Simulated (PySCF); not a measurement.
A molecule has these computed properties:

* **highest occupied level (M06-2X/def2-TZVPD, PySCF; gas phase, geometry B3LYP-D3(BJ)/def2-TZVPD)**: -23.17 eV
* **highest occupied level (B3LYP/def2-TZVPD, PySCF; gas phase, geometry B3LYP-D3(BJ)/def2-TZVPD)**: -21.43 eV
* **orbital gap (M06-2X/def2-TZVPD, PySCF; gas phase, geometry B3LYP-D3(BJ)/def2-TZVPD)**: 11.72 eV
* **orbital gap (PBE/def2-TZVPD, PySCF; gas phase, geometry B3LYP-D3(BJ)/def2-TZVPD)**: 5.50 eV
* **mean static polarisability (PBE/def2-TZVPD, PySCF; gas phase, geometry B3LYP-D3(BJ)/def2-TZVPD)**: 9.05 bohr³
* **orbital gap (B3LYP/def2-TZVPD, PySCF; gas phase, geometry B3LYP-D3(BJ)/def2-TZVPD)**: 8.17 eV
* **mean static polarisability (M06-2X/def2-TZVPD, PySCF; gas phase, geometry B3LYP-D3(BJ)/def2-TZVPD)**: 8.94 bohr³
* **mean static polarisability (B3LYP/def2-TZVPD, PySCF; gas phase, geometry B3LYP-D3(BJ)/def2-TZVPD)**: 8.94 bohr³
* **highest occupied level (PBE/def2-TZVPD, PySCF; gas phase, geometry B3LYP-D3(BJ)/def2-TZVPD)**: -19.99 eV

Question: To which candidate do these values belong?
(A) C2H3F (SMILES C=CF)
(B) CH3+ (SMILES [CH3+])
(C) C2H6Sb+ (SMILES [CH3][Sb+][CH3])
(D) C2H7N (SMILES CNC)

Answer: B, CH3+ (SMILES [CH3+]). The others differ: C2H3F (SMILES C=CF) has mean static polarisability 28.7 bohr³ (PBE/def2-TZVPD, PySCF; gas phase, geometry B3LYP-D3(BJ)/def2-TZVP) and highest occupied level -6.56 eV (PBE/def2-TZVPD, PySCF; gas phase, geometry B3LYP-D3(BJ)/def2-TZVP); C2H7N (SMILES CNC) has mean static polarisability 40.2 bohr³ (PBE/def2-TZVPD, PySCF; gas phase, geometry B3LYP-D3(BJ)/def2-TZVP) and highest occupied level -4.99 eV (PBE/def2-TZVPD, PySCF; gas phase, geometry B3LYP-D3(BJ)/def2-TZVP); C2H6Sb+ (SMILES [CH3][Sb+][CH3]) has mean static polarisability 59.3 bohr³ (PBE/def2-TZVPD, PySCF; gas phase, geometry B3LYP-D3(BJ)/def2-SVP) and mean static polarisability 58.3 bohr³ (B3LYP/def2-TZVPD, PySCF; gas phase, geometry B3LYP-D3(BJ)/def2-SVP).
